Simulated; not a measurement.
`COC1(F)C=C1` and `FC1(F)C=C1` differ in one atom or group.

PBE0-D4/def2-TZVP geometries, multiplicity 1. Each molecule was computed in one conformer, which needn't be the lowest.

```json
{"property": "size of the dipole moment (PBE/def2-TZVPP) / D", "`COC1(F)C=C1`": "1.91"}
{"property": "size of the dipole moment (B3LYP/def2-TZVPP) / D", "`COC1(F)C=C1`": "2.03"}
{"property": "HOMO energy (PBE/def2-TZVPP) / eV", "`COC1(F)C=C1`": "-6.24"}
{"property": "LUMO energy (B3LYP/def2-TZVPP) / eV", "`COC1(F)C=C1`": "-0.65"}
{"property": "HOMO–LUMO gap (B3LYP/def2-TZVPP) / eV", "`COC1(F)C=C1`": "6.88"}
{"property": "HOMO energy (ωB97M-V/def2-TZVPP) / eV", "`COC1(F)C=C1`": "-10.11"}
```

What does the change do to each property? (Best estimate.)

Computed: 
| property | `FC1(F)C=C1` | shift |
| --- | --- | --- |
| size of the dipole moment (PBE/def2-TZVPP) / D | 2.73 | 0.82 |
| size of the dipole moment (B3LYP/def2-TZVPP) / D | 2.91 | 0.88 |
| HOMO energy (PBE/def2-TZVPP) / eV | -7.04 | -0.80 |
| LUMO energy (B3LYP/def2-TZVPP) / eV | -1.02 | -0.37 |
| HOMO–LUMO gap (B3LYP/def2-TZVPP) / eV | 7.38 | 0.50 |
| HOMO energy (ωB97M-V/def2-TZVPP) / eV | -10.94 | -0.83 |

With PBE0 the HOMO falls by 0.85 eV and the LUMO falls by 0.36 eV, so the gap widens by about 0.49 eV. PBE moves the HOMO by -0.80 eV and ωB97M-V by -0.83 eV. Dipoles are sizes alone; their direction can turn.

B3LYP here is the variant with VWN-RPA as its local correlation; programs differ in this.

Positive LUMOs are unbound, so they and the gaps depend on the basis.

Wall-clock times of runs on species here (7 to 11 atoms): PBE0-D4/def2-TZVPP single point (2 runs), 2 to 2.6 s each on 2 to 4 threads; B97M-V/def2-TZVPP single point, 6.5 s on 2 threads; wB97M-V/def2-TZVPP single point (2 runs), 7.5 to 10 s each on 2 to 4 threads; PBE0-D4/def2-TZVP relaxation (2 runs), 17 to 25 s each on 2 to 4 threads; PBE0-D4/def2-TZVP vibrational analysis, 73 s on 2 threads. The processor was Arm Neoverse V2. The hosts were shared, and the program was a development build.
